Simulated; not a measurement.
We consider 1T (CdI2-type) HfSe2, described by PBEsol-D3(BJ) (plane waves, PAW).

Settings: plane-wave cutoff 520 eV, 12×12×6 k mesh (along the axes of the cell as run), Fermi–Dirac smearing 0.01 eV, scalar-relativistic PAW data made under PBE.

Results at a series of volumes:

```json
[
 {"V (Å³/atom)": "21.644", "E − E_lowest (meV/atom)": "5.22", "P (GPa)": "2.021"},
 {"V (Å³/atom)": "22.095", "E − E_lowest (meV/atom)": "1.19", "P (GPa)": "0.887"},
 {"V (Å³/atom)": "22.546", "E − E_lowest (meV/atom)": "0.00", "P (GPa)": "0.001"},
 {"V (Å³/atom)": "22.997", "E − E_lowest (meV/atom)": "1.13", "P (GPa)": "-0.772"},
 {"V (Å³/atom)": "23.448", "E − E_lowest (meV/atom)": "4.21", "P (GPa)": "-1.403"}
]
```

Q: Estimate the bulk modulus from the pressures at 22.095 and 22.997 Å³/atom, and compare it with a fit to all energies.

A: B = −V dP/dV. Between V = 22.095 and 22.997 Å³/atom, dP/dV = (-0.772 − (0.887))/(22.997 − 22.095) = -1.84 GPa per Å³/atom; at the midpoint 22.546 Å³/atom this gives B ≈ 41.5 GPa. The third-order Birch–Murnaghan fit gives V0 = 22.538 Å³/atom, B0 = 41.7 GPa, B′ = 8.4, which lies within 1 % of that estimate.

Shape and atoms are relaxed at each volume.

Note: the gap of the solid is closed in this run; this level leaves the solid without a gap, although one is measured; the bulk modulus comes from volumes at which shape and atoms were relaxed.

Spin–orbit coupling is not included; it can open a gap where bands touch, and shift volumes and moduli.

The computed numbers hold no vibrational or temperature effects.

The program is a code for electronic structure.
